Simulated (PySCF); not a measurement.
Lewis adducts of In(H)3. Gas-phase values, no solvent. One relaxed conformer stands for each flexible species; it need not be the lowest. Strings in code marks are SMILES.

The HOMO from two functionals at the same geometries (PBE0-D4/def2-SVP), both in PySCF: PBE-D3(BJ)/def2-TZVP and B3LYP-D3(BJ)/def2-TZVP. B3LYP has the VWN-RPA correlation part, as in Gaussian. 

```json
[
 {"species": "adduct with H2O ([In(H)3(H2O)])", "PBE-D3(BJ)/def2-TZVP (eV)": "-6.35", "B3LYP-D3(BJ)/def2-TZVP (eV)": "-7.36"},
 {"species": "free base H2O (`O`)", "PBE-D3(BJ)/def2-TZVP (eV)": "-6.98", "B3LYP-D3(BJ)/def2-TZVP (eV)": "-8.62"},
 {"species": "adduct with N(CH3)3", "PBE-D3(BJ)/def2-TZVP (eV)": "-6.13", "B3LYP-D3(BJ)/def2-TZVP (eV)": "-7.12"},
 {"species": "free base O(CH3)2 (`COC`)", "PBE-D3(BJ)/def2-TZVP (eV)": "-5.85", "B3LYP-D3(BJ)/def2-TZVP (eV)": "-7.21"},
 {"species": "free base NCH (`N#C`)", "PBE-D3(BJ)/def2-TZVP (eV)": "-9.00", "B3LYP-D3(BJ)/def2-TZVP (eV)": "-10.12"},
 {"species": "free base CH3CN (`CC#N`)", "PBE-D3(BJ)/def2-TZVP (eV)": "-8.07", "B3LYP-D3(BJ)/def2-TZVP (eV)": "-9.19"}
]
```

Over these rows, drawn at random from the members with no instability flagged (it was tested for open shells, ions and some series alone), PBE minus B3LYP-D3(BJ): mean +1.21 eV, from +0.99 eV to +1.64 eV.
